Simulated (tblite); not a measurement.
# C2H3FP2 (SMILES FC1=CP1P) at IPEA1-xTB

Aim: the vertical singlet–triplet gap of C2H3FP2 at IPEA1-xTB, from 2 runs. 

Program for the calculation: tblite 0.8.0.

20 further runs of the same task are left out: 20 set aside as unsound or not needed.

**1. Starting point**

C2H3FP2: 8 atoms, total charge 0, spin state singlet. As SMILES, `FC1=CP1P`. Geometry: relaxed at GFN2-xTB. This is one conformer, not always the lowest.

Bond lengths: F1–C2 1.315 Å, C2–C3 1.303 Å, C2–P4 1.827 Å, C3–P4 1.866 Å, P4–P5 2.189 Å, C3–H6 1.066 Å, P5–H7 1.394 Å, P5–H8 1.393 Å. Some angles: F1–C2–C3 143.5°, F1–C2–P4 145.5°, C3–C2–P4 71.0°, C2–C3–P4 67.7°, C2–P4–C3 41.3°, C2–P4–P5 101.3°, C3–P4–P5 102.1°, C2–C3–H6 145.9°, P4–C3–H6 146.4°, P4–P5–H7 92.4°.

**2. Energy and forces at IPEA1-xTB**

File start.xyz:

```xyz
8
start geometry
F      1.185660    -1.944360     1.250850
C      0.667300    -0.754210     1.038980
C      0.907780     0.522900     1.127050
P     -0.819120     0.169290     0.513460
P     -0.551180     0.213760    -1.659030
H      1.618770     1.270700     1.394380
H     -1.549820    -0.737680    -1.859500
H     -1.459390     1.259600    -1.806180
```

File job.py:

```python
import json
import numpy as np
from tblite.interface import Calculator
from tblite.interface import symbols_to_numbers

symbols = list(map(str, np.loadtxt("start.xyz", skiprows=2, usecols=0, dtype=str, ndmin=1)))
numbers = np.array(symbols_to_numbers(symbols))
positions = np.loadtxt("start.xyz", skiprows=2, usecols=(1, 2, 3), ndmin=2) / 0.529177210903

tb = Calculator("IPEA1-xTB", numbers, positions, charge=0, uhf=0)
tb.set("accuracy", 0.1)
tb.add("spin-polarization", 1.0)
result = tb.singlepoint()

print(f"E(total): {result.get('energy'):.8f} Eh")
eps = np.atleast_2d(result.get("orbital-energies")) * 27.211386
occ = np.atleast_2d(result.get("orbital-occupations"))
filled = occ.sum(axis=0) if eps.shape[0] == 1 else occ[0]
homo = np.nonzero(filled > 0.5)[0].max()
print(f"HOMO {eps[0, homo]:.4f} eV")
if homo + 1 < eps.shape[1]:
    print(f"LUMO {eps[0, homo + 1]:.4f} eV, gap {eps[0, homo + 1] - eps[0, homo]:.4f} eV")
mu = result.get("dipole") * 2.541746
print(f"dipole: {np.linalg.norm(mu):.4f} D, components " + " ".join(f"{c:.4f}" for c in mu))
q = result.get("charges")
g = result.get("gradient")
print("atom     charge      dE/dx        dE/dy        dE/dz   (Eh/bohr)")
for i, s in enumerate(symbols):
    print(f"{s:<2}{i + 1:<3} {q[i]:9.4f} {g[i, 0]:12.7f} {g[i, 1]:12.7f} {g[i, 2]:12.7f}")
print(f"gradient norm {np.linalg.norm(g):.6f} Eh/bohr")
out = {k: np.asarray(result.get(k)).tolist() for k in ("energy", "gradient", "charges", "dipole", "orbital-energies", "orbital-occupations")}
out.update(symbols=symbols, positions=(positions * 0.529177210903).tolist())
json.dump(out, open("results.json", "w"))
```

Launch:

```sh
$ python job.py
```

What it wrote:

```text
------------------------------------------------------------
  cycle        total energy    energy error   density error
------------------------------------------------------------
      1     -16.79379637880  -1.6972351E+01   2.9944279E-01
      2     -16.75166949228   4.2126887E-02   1.9714973E-01
      3     -16.50983945928   2.4183003E-01   2.0875965E-01
      4     -16.84392778337  -3.3408832E-01   2.5445989E-02
      5     -16.85136137145  -7.4335881E-03   8.2994827E-03
      6     -16.85163168599  -2.7031454E-04   4.3599512E-03
      7     -16.85175273239  -1.2104641E-04   2.4620540E-03
      8     -16.85178917501  -3.6442617E-05   5.3679860E-04
      9     -16.85178990426  -7.2925100E-07   1.3806050E-04
     10     -16.85179007513  -1.7086787E-07   3.0383328E-05
     11     -16.85179008449  -9.3653050E-09   3.3658749E-06
     12     -16.85179008454  -4.3542059E-11   7.7673354E-07
------------------------------------------------------------

 total:                                   0.035 sec
E(total): -16.85179008 Eh
HOMO -10.6705 eV
LUMO -6.6838 eV, gap 3.9867 eV
dipole: 1.6724 D, components -0.4373 1.6081 0.1404
atom     charge      dE/dx        dE/dy        dE/dz   (Eh/bohr)
F 1     -0.1275    0.0052858   -0.0094777    0.0026069
C 2      0.0971   -0.0061705    0.0040408   -0.0053584
C 3     -0.0473   -0.0018455    0.0054251   -0.0030497
P 4      0.0189   -0.0046095    0.0011594    0.0035990
P 5     -0.0695    0.0275074   -0.0006998   -0.0014047
H 6      0.0881    0.0002748   -0.0006863   -0.0003781
H 7      0.0200   -0.0109318   -0.0064557    0.0015300
H 8      0.0202   -0.0095107    0.0066943    0.0024549
gradient norm 0.036742 Eh/bohr
```

It took 0.49 s on 1 thread of Intel Xeon at 2.50GHz (Skylake/Cascade Lake), shared host.

**3. The triplet**

File job.py:

```python
import json
import numpy as np
from ase import Atoms
from ase.units import Bohr
from tblite.ase import TBLite
from ase.units import Hartree
from ase.units import Debye

system = Atoms(["F", "C", "C", "P", "P", "H", "H", "H"], positions=Bohr * np.array([
    [2.240573, -3.674308, 2.363764],
    [1.261014, -1.425250, 1.963388],
    [1.715456, 0.988138, 2.129816],
    [-1.547912, 0.319912, 0.970299],
    [-1.041579, 0.403948, -3.135112],
    [3.059032, 2.401275, 2.634996],
    [-2.928735, -1.394013, -3.513946],
    [-2.757847, 2.380299, -3.413186],
]))
start = system.get_positions()

system.calc = TBLite(
    method="IPEA1-xTB",
    multiplicity=3,
    accuracy=0.1,
    spin_polarization=1.0,
    verbosity=0,
)
print(f"Energy: {system.get_potential_energy() / Hartree:.6f} Eh")
print(f"Dipole: {np.linalg.norm(system.get_dipole_moment()) / Debye:.4f} D")
print("Charges:", np.round(system.get_charges(), 4))
print("Forces (eV/angstrom):")
for a, F in zip(system, system.get_forces()):
    print(f"{a.symbol:<2} {F[0]:11.6f} {F[1]:11.6f} {F[2]:11.6f}")
json.dump(dict(energy=system.get_potential_energy(), forces=system.get_forces().tolist(), dipole=system.get_dipole_moment().tolist(), charges=system.get_charges().tolist(),
               symbols=system.get_chemical_symbols(), start=start.tolist(), final=system.positions.tolist()), open("results.json", "w"))
```

Launch:

```sh
$ python job.py
```

What it wrote:

```text
Energy: -16.710003 Eh
Dipole: 1.8569 D
Charges: [-0.1482  0.0908 -0.0581  0.0105  0.0007  0.0595  0.0179  0.027 ]
Forces (eV/angstrom):
F     0.715455    0.291495    0.162509
C    -1.254142   -2.600526    0.255146
C     0.629444    2.280320    0.380504
P    -0.177336   -0.196227   -0.589428
P    -1.508497    0.475415    0.325604
H     0.800617   -0.014359    0.179025
H     0.329706    0.103715   -0.377956
H     0.464753   -0.339833   -0.335404
```

Run time: 0.54 s. Hardware: 1 thread of Intel Xeon at 2.50GHz (Skylake/Cascade Lake), shared host.

**4. Results**

Level: IPEA1-xTB.

| quantity | value |
| --- | --- |
| singlet: total energy | -16.85179 Eh |
| singlet: dipole moment | 1.67 D |
| singlet: HOMO energy | -10.67 eV |
| singlet: LUMO energy | -6.68 eV |
| singlet: HOMO–LUMO gap | 3.99 eV |
| singlet: largest force on an atom | 1.417 eV/Å |
| triplet: total energy | -16.71000 Eh |
| triplet: dipole moment | 1.86 D |
| triplet: largest force on an atom | 2.898 eV/Å |
| vertical energy of the triplet above the singlet | 3.858 eV |

**Reading.** At this shape the triplet lies 3.86 eV (372 kJ/mol) above the singlet. The largest force (singlet) is 1.42 eV/Å: the shape isn't a stationary point for this species at this level. Mulliken charges (triplet) run from -0.15 on F1 to +0.09 on C2.
